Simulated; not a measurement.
The input, for the program:

```yaml
crystal:
  periodic: [false, false, false]
  atoms:
    - {symbol: Be, position_ang: [0.000000, 0.000000, 0.000000]}
    - {symbol: H, position_ang: [0.000000, 0.000000, 1.327000]}
basis:
  gaussian: {orbitals: "6-31++G**"}
total_charge: 1
magnetization: {spin_polarized: false, initial_magnetization: 2}
correlation: {method: ccsdtq, electrons: valence}
scf: {lower_state_search: full}
```

```sh
$ dft run in.yaml --threads 1 --pin off --events-out ev --progress --plain --max-ram 2393MiB
```

Question: Roughly how long does this take on 1 thread of AMD EPYC 7B13, shared host, and how much host memory?

Answer: 3.9 s wall and 0.16 GiB.

```
383 factors; integrals over basis functions are off by at most 2.0e-7 eV
mean field evaluation 1: about -400.2907 eV, gradient 6.1e0 eV
mean field evaluation 2: about -400.2915 eV, gradient 6.1e0 eV
mean field evaluation 4: about -400.7860 eV, gradient 3.1e-1 eV
mean field evaluation 8: about -400.7872 eV, gradient 3.7e-4 eV
mean field evaluation 16: about -399.1609 eV, gradient 1.0e1 eV
mean field evaluation 32: about -398.7323 eV, gradient 2.8e-3 eV
mean field -400.78721722 eV, -14.7286585694 hartree, gradient 1.5e-6 eV, S^2 2.000000; 2 other end points of the search recorded, 0 dependent functions left out
determinant -400.78721722 eV, -14.7286585694 hartree, with singles and doubles -400.91185207 eV, -14.7332388158 hartree
determinant -398.73232244 eV, -14.6531425793 hartree, with singles and doubles -398.92116624 eV, -14.6600824610 hartree
reference -400.78721722 eV, -14.7286585694 hartree; 3, 1 occupied and 22, 24 virtual orbitals, 383 factors
second order -0.12093404 eV of doubles, -0.00060302 eV of singles
cycle   1  -0.13778290 eV  change   -1.6e-2 eV  update   7.9e-3
cycle   2  -0.14460061 eV  change   -6.8e-3 eV  update   2.9e-3
cycle   3  -0.14436374 eV  change    2.4e-4 eV  update   4.0e-4
cycle   4  -0.14439110 eV  change   -2.7e-5 eV  update   8.6e-5
cycle   5  -0.14439520 eV  change   -4.1e-6 eV  update   2.1e-5
cycle   6  -0.14439426 eV  change    9.5e-7 eV  update   4.0e-6
cycle   7  -0.14439429 eV  change   -3.6e-8 eV  update   1.0e-6
cycle   8  -0.14439430 eV  change   -6.1e-9 eV  update   2.2e-7
Total energy: -400.93161152 eV, -14.7339649620 hartree
```
